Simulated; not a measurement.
# C3H8O2 (1,3-propanediol): BHLYP/def2-SVP

Aim: the energy change on altering one bond length of C3H8O2 (1,3-propanediol) at BHLYP/def2-SVP, from 2 runs. 

The calculation is run with an electronic-structure code.

30 further runs of the same task are left out: 30 set aside as unsound or not needed. Runs told in other sessions of the task aren't counted.

### Step 1. The structure to begin with

C3H8O2: 13 atoms, total charge 0, spin state singlet. SMILES: `OCCCO`. Geometry: relaxed at PBE0-D4/def2-TZVP. This is one conformer, not always the lowest.

Bond lengths: O1–C2 1.414 Å, C2–C3 1.517 Å, C3–C4 1.517 Å, C4–O5 1.413 Å, O1–H6 0.961 Å, C2–H7 1.098 Å, C2–H8 1.094 Å, C3–H9 1.095 Å, C3–H10 1.099 Å, C4–H11 1.097 Å, C4–H12 1.094 Å, O5–H13 0.960 Å. Some angles: O1–C2–C3 113.3°, C2–C3–C4 113.0°, C3–C4–O5 112.8°, O1–C2–H7 110.9°, O1–C2–H8 105.5°, C3–C2–H7 109.9°, C3–C2–H8 110.0°, C2–O1–H6 108.2°, C2–C3–H9 109.3°, C2–C3–H10 109.2°.

### Step 2. A single-point energy at BHLYP/def2-SVP

The input, input.yaml:

```yaml
basis:
  gaussian: {orbitals: def2-SVP}
crystal:
  periodic: [false, false, false]
  atoms:
    - {symbol: O, position_ang: [-1.700630, -0.003470, 1.174870]}
    - {symbol: C, position_ang: [-0.319630, -0.261510, 1.337730]}
    - {symbol: C, position_ang: [0.526130, 0.253050, 0.188020]}
    - {symbol: C, position_ang: [0.198030, -0.412790, -1.135130]}
    - {symbol: O, position_ang: [1.011020, 0.045840, -2.196220]}
    - {symbol: H, position_ang: [-1.833810, 0.947480, 1.200030]}
    - {symbol: H, position_ang: [0.046680, 0.152680, 2.286240]}
    - {symbol: H, position_ang: [-0.231950, -1.349500, 1.408190]}
    - {symbol: H, position_ang: [1.584880, 0.091560, 0.416950]}
    - {symbol: H, position_ang: [0.389740, 1.340160, 0.097900]}
    - {symbol: H, position_ang: [-0.866850, -0.287680, -1.364810]}
    - {symbol: H, position_ang: [0.386640, -1.487450, -1.061070]}
    - {symbol: H, position_ang: [0.809710, 0.971640, -2.352680]}
accuracy: high
hamiltonian: {xc: {name: BHLYP}}
output: {orbitals: {seedname: orbitals}}
```

Run with:

```sh
$ dft run input.yaml --threads 1 --pin off --max-ram 3480MiB --events-out events.jsonl --progress --plain --runs-dir runs
```

Output:

```text
Warning: RAYON_NUM_THREADS=1 ignored (pool sized by the plan → 1); use --threads N
Functional definition: BHLYP
  name "BHLYP"
  parameter a = 0.5
  exchange = (1 - a)*b88_x + a*exact_x
  correlation = lyp_c
2729 factors; integrals over basis functions are off by at most 3.7e-9 eV
mean field evaluation 1: about -7319.6420 eV, gradient 5.1e1 eV
mean field evaluation 2: about -7320.8494 eV, gradient 4.7e1 eV
mean field evaluation 4: about -7324.7697 eV, gradient 1.9e0 eV
mean field evaluation 8: about -7325.4537 eV, gradient 1.3e-1 eV
mean field evaluation 16: about -7325.4539 eV, gradient 2.5e-5 eV
mean field -7325.45385721 eV, -269.2054638815 hartree, gradient 6.4e-8 eV, S^2 0.000000; 0 other end points of the search recorded, 0 dependent functions left out
reference -7325.45388653 eV, -269.2054649591 hartree; 21, 21 occupied and 89, 89 virtual orbitals, 2729 factors
Total energy: -7325.45388653 eV, -269.2054649591 hartree
```

Wall time 14 s (1 thread of Arm Neoverse V1, shared host); peak memory 0.43 GiB.

### Step 3. The distorted shape

The input, molecule.yaml:

```yaml
basis:
  gaussian:
    orbitals: def2-SVP
crystal:
  periodic: [false, false, false]
  atoms:
    - {symbol: O, position_ang: [-2.715568, -0.620958, 2.554557]}
    - {symbol: C, position_ang: [-1.334568, -0.878998, 2.717417]}
    - {symbol: C, position_ang: [0.526130, 0.253050, 0.188020]}
    - {symbol: C, position_ang: [0.198030, -0.412790, -1.135130]}
    - {symbol: O, position_ang: [1.011020, 0.045840, -2.196220]}
    - {symbol: H, position_ang: [-2.848748, 0.329992, 2.579717]}
    - {symbol: H, position_ang: [-0.968258, -0.464808, 3.665927]}
    - {symbol: H, position_ang: [-1.246888, -1.966988, 2.787877]}
    - {symbol: H, position_ang: [1.584880, 0.091560, 0.416950]}
    - {symbol: H, position_ang: [0.389740, 1.340160, 0.097900]}
    - {symbol: H, position_ang: [-0.866850, -0.287680, -1.364810]}
    - {symbol: H, position_ang: [0.386640, -1.487450, -1.061070]}
    - {symbol: H, position_ang: [0.809710, 0.971640, -2.352680]}
hamiltonian:
  xc: {name: BHLYP}
accuracy: high
output: {orbitals: {seedname: orbitals}}
```

Run with:

```sh
$ dft run molecule.yaml --threads 1 --pin off --max-ram 3480MiB --events-out events.jsonl --progress --plain --runs-dir runs
```

Output:

```text
Warning: RAYON_NUM_THREADS=1 ignored (pool sized by the plan → 1); use --threads N
[... 5 set-up lines as earlier in the session ...]
2646 factors; integrals over basis functions are off by at most 6.5e-8 eV
mean field evaluation 1: about -7310.0626 eV, gradient 5.6e1 eV
mean field evaluation 2: about -7298.2101 eV, gradient 8.1e1 eV
mean field evaluation 4: about -7318.0299 eV, gradient 1.7e1 eV
mean field evaluation 8: about -7319.5812 eV, gradient 2.7e0 eV
mean field evaluation 16: about -7319.6035 eV, gradient 1.9e-3 eV
mean field -7319.60354890 eV, -268.9904690166 hartree, gradient 1.9e-8 eV, S^2 0.000000; 0 other end points of the search recorded, 0 dependent functions left out
reference -7319.60358109 eV, -268.9904701996 hartree; 21, 21 occupied and 89, 89 virtual orbitals, 2646 factors
Total energy: -7319.60358109 eV, -268.9904701996 hartree
```

Wall time 12 s (1 thread of Arm Neoverse V1, shared host); peak memory 0.4 GiB.

### Step 4. What came out

Level: BHLYP/def2-SVP.

| quantity | value |
| --- | --- |
| first shape: total energy | -269.20546 Eh |
| first shape: HOMO energy | -8.99 eV |
| first shape: LUMO energy | 2.20 eV |
| first shape: HOMO–LUMO gap | 11.19 eV |
| distorted shape: total energy | -268.99047 Eh |
| distorted shape: HOMO energy | -6.20 eV |
| distorted shape: LUMO energy | -2.29 eV |
| distorted shape: HOMO–LUMO gap | 3.90 eV |
| energy change with the C2–C3 bond stretched from 1.517 to 3.338 Å | 5.850 eV |

What this shows: One bond (distorted shape) is far stretched, which a spin-restricted single reference describes badly; a broken-symmetry solution may lie lower. With the C2–C3 bond stretched from 1.517 to 3.338 Å the energy rises by 5.85 eV (564 kJ/mol). The first shape isn't relaxed at this level, so the change isn't measured from a minimum. A restricted reference can't describe the breaking bond well at this length.
